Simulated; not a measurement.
Results of BLYP (plane waves, PAW) for cuprite Ag₂O.

The input as run:

Input:
```yaml
crystal:
  lattice:
    - [4.9373317777, 0.0, 0.0]
    - [0.0, 4.9373317777, 0.0]
    - [0.0, 0.0, 4.9373317777]
  atoms:
    - { symbol: Ag, position: [0.75, 0.25, 0.75] }
    - { symbol: Ag, position: [0.25, 0.75, 0.75] }
    - { symbol: Ag, position: [0.75, 0.75, 0.25] }
    - { symbol: Ag, position: [0.25, 0.25, 0.25] }
    - { symbol: O, position: [0.0, 0.0, 0.0] }
    - { symbol: O, position: [0.5, 0.5, 0.5] }
basis:
  ecutwfc: 520
  ecutrho_ratio: 4
  xc_grid: 2
kpoints:
  mp_grid: { grid: [8, 8, 8] }
hamiltonian:
  xc: blyp
  dispersion: none
  pseudopotentials: { kind: paw }
scf:
  occupations: { method: fermi_dirac, width: 0.01 }
  convergence: { dr2_threshold: 0.0000000006 }
output:
  forces: true
  stress: true
  eigenvalues: true
```

The run printed, among other lines:

```
Crystal: 6 atoms, lattice volume = 120.359 Å³
Basis set: ecut = 520 eV, 3239 PW (Γ), exchange–correlation on 80×80×80 points (8 copies of the dense FFT grid, shifted against one another)
Bands: 53, of which v1, the nominal top of the filled ones, is band 44 counted from 1 (43 counted from 0)
Symmetry: 48 space group operations
Space group: Pn-3m (ITA 224), of the structure as read, at distance tolerance 4.9e-5 Å
k-points: 35 of 512
Functional: x = b88, c = lyp
SCF iter   1: F=—  HF=-31558.215101 eV  |F-HF|=—  |Δ(HF+E_count)|=         —  Δρ=1.18e-2  dr2=1.16e-1
SCF iter   2: F=—  HF=-31558.198167 eV  |F-HF|=—  |Δ(HF+E_count)|=   1.69e-2  Δρ=4.14e-3  dr2=2.00e-2
  ...
SCF iter   8: F=—  HF=-31558.195388 eV  |F-HF|=—  |Δ(HF+E_count)|=   1.17e-7  Δρ=2.04e-6  dr2=5.64e-9
SCF iter   9: F=-31558.195388 eV  HF=-31558.195388 eV  |F-HF|=3.06e-10  |Δ(HF+E_count)|=   9.19e-9  Δρ=4.70e-7  dr2=2.12e-10
SCF 1 converged in 9 iterations: F = -31558.195388 eV  dr2 = 2.12e-10
SCF converged after 9 iterations
Free energy (F): -31558.195388 eV
Internal energy: -31558.195289 eV  (E = F + TS)
E sigma→0 (E₀):  -31558.195338 eV
Fermi energy:    8.878174 eV
--- Stress (GPa, compression-positive) ---
       -1.131359      -0.000000       0.000000
       -0.000000      -1.131359       0.000000
        0.000000       0.000000      -1.131359
  P = ⅓ Tr σ = -1.1314 GPa (-11.314 kbar)
```

The cell is one volume of an energy–volume scan, off the minimum.

The PAW data were made under PBE.

Note: the cell's volume is over a tenth larger than the published one: BLYP overestimates it, and this point of the scan is stretched further still, as its negative pressure shows. Note: the gap of the solid is closed in this run. Note: the run finds no gap at this volume, although the solid has one.

The program is a quantum-chemistry and plane-wave code.
